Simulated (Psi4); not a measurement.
# AlNH5F (SMILES [NH3+][AlH2-][F]) at HF/6-311+G(d,p), part 2 of 2

Psi4 1.11. Earlier steps stand in the parts before.

### 3 The doublet anion: a single-point energy at UHF/6-311+G(d,p)

Input file alfh5n.json:

```json
{
 "schema_name": "qcschema_input",
 "schema_version": 1,
 "molecule": {
  "schema_name": "qcschema_molecule",
  "schema_version": 2,
  "symbols": ["N", "Al", "F", "H", "H", "H", "H", "H"],
  "geometry": [-1.0874051, 1.46818492, -0.43063079, 1.07954384, -1.69640714, 0.39926134, 3.34935058, -0.06687741, 1.82891474, -0.01511781, 2.66748071, -1.4869499, -2.7226985, 1.12287526, -1.37163881, -1.50905969, 2.35469324, 1.22458032, 1.66116375, -2.67749625, -2.28639854, -0.75577707, -3.17247222, 2.12284274],
  "molecular_charge": -1,
  "molecular_multiplicity": 2,
  "fix_symmetry": "c1",
  "fix_com": true,
  "fix_orientation": true
 },
 "driver": "energy",
 "model": {
  "method": "scf",
  "basis": "6-311+G**"
 },
 "keywords": {
  "reference": "uhf",
  "puream": true,
  "e_convergence": 1e-09,
  "d_convergence": 1e-08,
  "scf_type": "pk",
  "maxiter": 200,
  "scf_properties": ["DIPOLE", "LOWDIN_CHARGES", "WIBERG_LOWDIN_INDICES"]
 }
}
```

Run with:

```console
$ psi4 --qcschema alfh5n.json -n 1 --memory 1600MB
```

stdout:

```text
Psi4 1.11 release

   => Loading Basis Set <=

    Name: 6-311+G**
    Role: ORBITAL
    Keyword: BASIS

         ---------------------------------------------------------
                                   SCF
                              UHF Reference
                        1 Threads,   1525 MiB Core
         ---------------------------------------------------------

  ==> Geometry <==

    Molecular point group: c1
    Full point group: C1

    Geometry (in Bohr), charge = -1, multiplicity = 2:

       Center              X                  Y                   Z               Mass
    ------------   -----------------  -----------------  -----------------  -----------------
         N           -1.087405100000     1.468184920000    -0.430630790000    14.003074004430
         AL           1.079543840000    -1.696407140000     0.399261340000    26.981538530000
         F            3.349350580000    -0.066877410000     1.828914740000    18.998403162730
         H           -0.015117810000     2.667480710000    -1.486949900000     1.007825032230
         H           -2.722698500000     1.122875260000    -1.371638810000     1.007825032230
         H           -1.509059690000     2.354693240000     1.224580320000     1.007825032230
         H            1.661163750000    -2.677496250000    -2.286398540000     1.007825032230
         H           -0.755777070000    -3.172472220000     2.122842740000     1.007825032230

  Running in c1 symmetry.

  Rotational constants: A =      0.48760  B =      0.15289  C =      0.12497 [cm^-1]
  Rotational constants: A =  14617.80264  B =   4583.57442  C =   3746.47419 [MHz]
  Nuclear repulsion =  113.154960779147828

  Charge       = -1
  Multiplicity = 2
  Electrons    = 35
  Nalpha       = 18
  Nbeta        = 17

  ==> Algorithm <==

  SCF Algorithm Type is PK.
  DIIS enabled.
  MOM disabled.
  Fractional occupation disabled.
  Guess Type is SAD.
  Energy threshold   = 1.00e-09
  Density threshold  = 1.00e-08
  Integral threshold = 1.00e-12

  ==> Primary Basis <==

  Basis Set: 6-311+G**
    Blend: 6-311+G**
    Number of shells: 54
    Number of basis functions: 104
    Number of Cartesian functions: 107
    Spherical Harmonics?: true
    Max angular momentum: 2

  ==> Integral Setup <==

  Using in-core PK algorithm.
   Calculation information:
      Number of atoms:                   8
      Number of AO shells:              54
      Number of primitives:             93
      Number of atomic orbitals:       107
      Number of basis functions:       104

      Integral cutoff                 1.00e-12
      Number of threads:                 1

  Performing in-core PK
  Using 29817060 doubles for integral storage.
  We computed 998048 shell quartets total.
  Whereas there are 1103355 unique shell quartets.

  ==> DiskJK: Disk-Based J/K Matrices <==

    J tasked:                  Yes
    K tasked:                  Yes
    wK tasked:                  No
    Memory [MiB]:             1144
    Schwarz Cutoff:          1E-12

  Minimum eigenvalue in the overlap matrix is 8.5961344650E-04.
  Reciprocal condition number of the overlap matrix is 1.0662223534E-04.
    Using symmetric orthogonalization.

  ==> Pre-Iterations <==

  SCF Guess: Superposition of Atomic Densities via on-the-fly atomic UHF (no occupation information).

   -------------------------
    Irrep   Nso     Nmo
   -------------------------
     A        104     104
   -------------------------
    Total     104     104
   -------------------------

  ==> Iterations <==

                        Total Energy        Delta E     RMS |[F,P]|

   @UHF iter SAD:  -397.78787445327032   -3.97788e+02   0.00000e+00
   @UHF iter   1:  -398.63267553305758   -8.44801e-01   5.87130e-03 DIIS/ADIIS
   @UHF iter   2:  -398.77599518027392   -1.43320e-01   3.75946e-03 DIIS/ADIIS
   @UHF iter   3:  -398.82957485360868   -5.35797e-02   4.71496e-04 DIIS/ADIIS
   @UHF iter   4:  -398.83474675985468   -5.17191e-03   1.94019e-04 DIIS/ADIIS
   @UHF iter   5:  -398.83607356641488   -1.32681e-03   8.60965e-05 DIIS
   @UHF iter   6:  -398.83641639111443   -3.42825e-04   4.21469e-05 DIIS
   @UHF iter   7:  -398.83650210738432   -8.57163e-05   1.82477e-05 DIIS
   @UHF iter   8:  -398.83652560007397   -2.34927e-05   8.78765e-06 DIIS
   @UHF iter   9:  -398.83653149734175   -5.89727e-06   3.40414e-06 DIIS
   @UHF iter  10:  -398.83653249855740   -1.00122e-06   1.29819e-06 DIIS
   @UHF iter  11:  -398.83653270113342   -2.02576e-07   8.26791e-07 DIIS
   @UHF iter  12:  -398.83653284491743   -1.43784e-07   4.08716e-07 DIIS
   @UHF iter  13:  -398.83653288415064   -3.92332e-08   1.33193e-07 DIIS
   @UHF iter  14:  -398.83653288640801   -2.25737e-09   5.15309e-08 DIIS
   @UHF iter  15:  -398.83653288661515   -2.07137e-10   2.09649e-08 DIIS
   @UHF iter  16:  -398.83653288663811   -2.29647e-11   1.03412e-08 DIIS
   @UHF iter  17:  -398.83653288664220   -4.09273e-12   3.27337e-09 DIIS
  Energy and wave function converged.

  ==> Post-Iterations <==

   @Spin Contamination Metric:   8.004127305E-04
   @S^2 Expected:                7.500000000E-01
   @S^2 Observed:                7.508004127E-01
   @S   Expected:                5.000000000E-01
   @S   Observed:                5.000000000E-01

    Orbital Energies [Eh]
    ---------------------

    Alpha Occupied:

       1A    -58.299698     2A    -26.079001     3A    -15.454731
       4A     -4.711760     5A     -3.028548     6A     -3.027711
       7A     -3.026677     8A     -1.369292     9A     -1.065614
      10A     -0.547114    11A     -0.543368    12A     -0.514794
      13A     -0.459997    14A     -0.455561    15A     -0.416386
      16A     -0.322441    17A     -0.265966    18A      0.033641

    Alpha Virtual:

      19A      0.162755    20A      0.164426    21A      0.168895
      22A      0.244480    23A      0.270204    24A      0.275712
      25A      0.280375    26A      0.303165    27A      0.341271
      28A      0.363162    29A      0.388312    30A      0.390202
      31A      0.415518    32A      0.445872    33A      0.477757
      34A      0.487808    35A      0.514668    36A      0.523013
      37A      0.559168    38A      0.569247    39A      0.621739
      40A      0.683273    41A      0.700164    42A      0.705771
      43A      0.767701    44A      0.782595    45A      0.876964
      46A      0.883342    47A      0.968958    48A      1.067888
      49A      1.081355    50A      1.099285    51A      1.107506
      52A      1.130631    53A      1.143472    54A      1.178264
      55A      1.223249    56A      1.308443    57A      1.519108
      58A      1.541064    59A      1.589323    60A      1.747898
      61A      1.799467    62A      1.810382    63A      1.887254
      64A      1.910516    65A      1.959468    66A      1.968246
      67A      2.056803    68A      2.144393    69A      2.155175
      70A      2.257884    71A      2.334114    72A      2.342309
      73A      2.389079    74A      2.546722    75A      2.553189
      76A      2.712764    77A      2.943052    78A      2.969588
      79A      3.091952    80A      3.093216    81A      3.122774
      82A      3.149419    83A      3.209246    84A      3.309568
      85A      3.535606    86A      3.536784    87A      4.423204
      88A      4.428722    89A      4.477696    90A      4.492667
      91A      4.697396    92A      4.734156    93A      5.113299
      94A      5.295282    95A      5.313023    96A      7.164734
      97A      7.172424    98A      7.197111    99A      9.043877
     100A      9.187238   101A      9.250196   102A     37.145672
     103A     68.998204   104A    123.231024

    Beta Occupied:

       1A    -58.299603     2A    -26.078686     3A    -15.450917
       4A     -4.711640     5A     -3.028518     6A     -3.027225
       7A     -3.026642     8A     -1.368522     9A     -1.055684
      10A     -0.545034    11A     -0.541492    12A     -0.513894
      13A     -0.457508    14A     -0.455367    15A     -0.413643
      16A     -0.320497    17A     -0.266623

    Beta Virtual:

      18A      0.165030    19A      0.173131    20A      0.176134
      21A      0.198557    22A      0.268929    23A      0.285733
      24A      0.292431    25A      0.307693    26A      0.323270
      27A      0.349828    28A      0.375031    29A      0.402129
      30A      0.405410    31A      0.427073    32A      0.447632
      33A      0.484021    34A      0.491062    35A      0.520733
      36A      0.530319    37A      0.563193    38A      0.570891
      39A      0.624436    40A      0.686044    41A      0.702432
      42A      0.707607    43A      0.770106    44A      0.785164
      45A      0.879802    46A      0.886865    47A      0.971923
      48A      1.071745    49A      1.083504    50A      1.100318
      51A      1.111149    52A      1.137808    53A      1.146341
      54A      1.179317    55A      1.227831    56A      1.309005
      57A      1.520856    58A      1.542295    59A      1.591358
      60A      1.747994    61A      1.800666    62A      1.810647
      63A      1.888520    64A      1.910617    65A      1.959766
      66A      1.968410    67A      2.056712    68A      2.146007
      69A      2.156730    70A      2.259448    71A      2.335725
      72A      2.344088    73A      2.389307    74A      2.546548
      75A      2.553923    76A      2.716106    77A      2.944357
      78A      2.970702    79A      3.094353    80A      3.094476
      81A      3.124373    82A      3.149931    83A      3.209208
      84A      3.313174    85A      3.537371    86A      3.538942
      87A      4.423813    88A      4.429381    89A      4.478363
      90A      4.492788    91A      4.699446    92A      4.734528
      93A      5.113623    94A      5.296583    95A      5.314454
      96A      7.164900    97A      7.173288    98A      7.197353
      99A      9.044292   100A      9.187320   101A      9.250321
     102A     37.149651   103A     68.998395   104A    123.231092

    Final Occupation by Irrep:
              A
    DOCC [    17 ]
    SOCC [     1 ]
    NA   [    18 ]
    NB   [    17 ]

  @UHF Final Energy:  -398.83653288664220

   => Energetics <=

    Nuclear Repulsion Energy =            113.1549607791478280
    One-Electron Energy =                -784.8664786928273998
    Two-Electron Energy =                 272.8749850270373827
    Total Energy =                       -398.8365328866422033

  UHF NO Occupations:
  HONO-2 :   16  A 1.9998981
  HONO-1 :   17  A 1.9998845
  HONO-0 :   18  A 1.0000000
  LUNO+0 :   19  A 0.0001155
  LUNO+1 :   20  A 0.0001019
  LUNO+2 :   21  A 0.0000796
  LUNO+3 :   22  A 0.0000762

Computation Completed

Properties will be evaluated at   0.000000,   0.000000,   0.000000 [a0]

Properties computed using the SCF density matrix

 Multipole Moments:

 ------------------------------------------------------------------------------------
     Multipole            Electronic (a.u.)      Nuclear  (a.u.)        Total (a.u.)
 ------------------------------------------------------------------------------------

 L = 1.  Multiply by 2.5417464519 to convert [e a0] to [Debye]
 Dipole X            :        -33.3551655           33.2249001           -0.1302654
 Dipole Y            :         12.3015989          -12.0828143            0.2187845
 Dipole Z            :        -16.8829641           16.8386504           -0.0443137
 Magnitude           :                                                    0.2584559

 ------------------------------------------------------------------------------------
  Lowdin Charges: (a.u.)
   Center  Symbol    Alpha    Beta     Spin     Total
       1     N     3.78445  3.53262  0.25183 -0.31707
       2    AL     6.87473  6.21713  0.65761 -0.09186
       3     F     4.75957  4.75396  0.00561 -0.51354
       4     H     0.46817  0.44051  0.02765  0.09132
       5     H     0.47392  0.44050  0.03342  0.08558
       6     H     0.46819  0.44054  0.02765  0.09127
       7     H     0.58547  0.58734 -0.00188 -0.17281
       8     H     0.58550  0.58738 -0.00188 -0.17289

  Total alpha = 18.00000, Total beta = 17.00000, Total charge = -1.00000

  Wiberg Bond Indices using Orthogonal Lowdin Orbitals:

  Total Bond Index:
  Irrep: 1 Size: 8 x 8

                 1                   2                   3                   4                   5

    1     0.00000000000000     0.90226165593190     0.07366891290575     1.00913250625164     1.01489588472353
    2     0.90226165593190     0.00000000000000     1.01803850619956     0.06970962271610     0.07754938384113
    3     0.07366891290575     1.01803850619956     0.00000000000000     0.00411343476280     0.00303434840959
    4     1.00913250625164     0.06970962271610     0.00411343476280     0.00000000000000     0.04498627309585
    5     1.01489588472353     0.07754938384113     0.00303434840959     0.04498627309585     0.00000000000000
    6     1.00918137582433     0.06970801915170     0.00408918769943     0.04394599893786     0.04498468886931
    7     0.04756637426425     0.89621955551365     0.03324891512428     0.00217392042339     0.00146158987865
    8     0.04762818581424     0.89606783521530     0.03328430972735     0.00319325310443     0.00145675285817

                 6                   7                   8

    1     1.00918137582433     0.04756637426425     0.04762818581424
    2     0.06970801915170     0.89621955551365     0.89606783521530
    3     0.00408918769943     0.03324891512428     0.03328430972735
    4     0.04394599893786     0.00217392042339     0.00319325310443
    5     0.04498468886931     0.00146158987865     0.00145675285817
    6     0.00000000000000     0.00318840129064     0.00219700689159
    7     0.00318840129064     0.00000000000000     0.00922964161282
    8     0.00219700689159     0.00922964161282     0.00000000000000

  Alpha Contribution:
  Irrep: 1 Size: 8 x 8

                 1                   2                   3                   4                   5

    1     0.00000000000000     0.59372196774655     0.03855225522804     0.51133842715482     0.51616764490897
    2     0.59372196774655     0.00000000000000     0.50777296827357     0.05409881789707     0.06202970247401
    3     0.03855225522804     0.50777296827357     0.00000000000000     0.00194656727794     0.00155054993171
    4     0.51133842715482     0.05409881789707     0.00194656727794     0.00000000000000     0.02335771275114
    5     0.51616764490897     0.06202970247401     0.00155054993171     0.02335771275114     0.00000000000000
    6     0.51135823872838     0.05409093818502     0.00193546836275     0.02269906676516     0.02335687620498
    7     0.02455937298790     0.44925684125548     0.01672663491861     0.00109076013629     0.00072625589845
    8     0.02458705092344     0.44918687343016     0.01674391095099     0.00162217694149     0.00072450512040

                 6                   7                   8

    1     0.51135823872838     0.02455937298790     0.02458705092344
    2     0.05409093818502     0.44925684125548     0.44918687343016
    3     0.00193546836275     0.01672663491861     0.01674391095099
    4     0.02269906676516     0.00109076013629     0.00162217694149
    5     0.02335687620498     0.00072625589845     0.00072450512040
    6     0.00000000000000     0.00161928657744     0.00110257614610
    7     0.00161928657744     0.00000000000000     0.00460677373748
    8     0.00110257614610     0.00460677373748     0.00000000000000

  Beta Contribution:
  Irrep: 1 Size: 8 x 8

                 1                   2                   3                   4                   5

    1     0.00000000000000     0.30853968818535     0.03511665767772     0.49779407909682     0.49872823981456
    2     0.30853968818535     0.00000000000000     0.51026553792600     0.01561080481902     0.01551968136712
    3     0.03511665767772     0.51026553792600     0.00000000000000     0.00216686748486     0.00148379847787
    4     0.49779407909682     0.01561080481902     0.00216686748486     0.00000000000000     0.02162856034471
    5     0.49872823981456     0.01551968136712     0.00148379847787     0.02162856034471     0.00000000000000
    6     0.49782313709595     0.01561708096668     0.00215371933668     0.02124693217270     0.02162781266433
    7     0.02300700127635     0.44696271425817     0.01652228020567     0.00108316028711     0.00073533398020
    8     0.02304113489081     0.44688096178513     0.01654039877636     0.00157107616294     0.00073224773777

                 6                   7                   8

    1     0.49782313709595     0.02300700127635     0.02304113489081
    2     0.01561708096668     0.44696271425817     0.44688096178513
    3     0.00215371933668     0.01652228020567     0.01654039877636
    4     0.02124693217270     0.00108316028711     0.00157107616294
    5     0.02162781266433     0.00073533398020     0.00073224773777
    6     0.00000000000000     0.00156911471320     0.00109443074549
    7     0.00156911471320     0.00000000000000     0.00462286787533
    8     0.00109443074549     0.00462286787533     0.00000000000000

  Atomic Valences:

 #  #
 Irrep: 1
      1:    4.104334895715643
      2:    3.929554578569345
      3:    1.169477614828772
      4:    1.177255009292078
      5:    1.188368921676229
      6:    1.177294678664857
      7:    0.993088398107685
      8:    0.993056985223901

	total time  =          3 seconds =       0.05 minutes

    Psi4 run time: 0:00:03.49
```

The result, in JSON:

```text
{
 "driver": "energy",
 "model": {
  "method": "scf",
  "basis": "6-311+G**"
 },
 "success": true,
 "return_result": -398.8365328866422,
 "properties": {
  "calcinfo_nbasis": 104,
  "calcinfo_nmo": 104,
  "calcinfo_nalpha": 18,
  "calcinfo_nbeta": 17,
  "calcinfo_natom": 8,
  "nuclear_repulsion_energy": 113.15496077914783,
  "return_energy": -398.8365328866422,
  "scf_one_electron_energy": -784.8664786928274,
  "scf_two_electron_energy": 272.8749850270374,
  "scf_dipole_moment": [-0.13026542817299713, 0.2187845306134779, -0.04431373233493474],
  "scf_total_energy": -398.8365328866422,
  "scf_iterations": 17
 }
}
```

It took 4.5 s on 1 thread of Intel Xeon Platinum 8559C (Emerald Rapids), shared host; peak memory 0.41 GiB.

### 4 Results

What follows sums up all 2 parts.

Level: HF/6-311+G**.

```
                                         quantity          value
                     singlet AlNH5F: total energy  -398.87293 Eh
                    singlet AlNH5F: dipole moment         5.61 D
                      singlet AlNH5F: HOMO energy      -10.93 eV
                      singlet AlNH5F: LUMO energy        1.06 eV
                    singlet AlNH5F: HOMO–LUMO gap       11.99 eV
         singlet AlNH5F: largest force on an atom     0.786 eV/Å
                      doublet anion: total energy  -398.83653 Eh
doublet anion: HOMO energy (highest over α and β)        0.92 eV
 doublet anion: LUMO energy (lowest over α and β)        4.43 eV
                              doublet anion: ⟨S²⟩          0.751
vertical electron affinity (to the doublet anion)      -0.990 eV
```

In words: The anion lies 0.99 eV (22.8 kcal/mol) above the neutral: the electron isn't bound at this level, and such a value depends on the basis. Hartree–Fock misses the correlation that binds many anions. The largest force (singlet AlNH5F) is 0.79 eV/Å: the shape isn't a stationary point for this species at this level. The HOMO (doublet anion) lies at positive energy, 0.92 eV: the electron is unbound at this level or held by a compact basis; values depend on the basis.
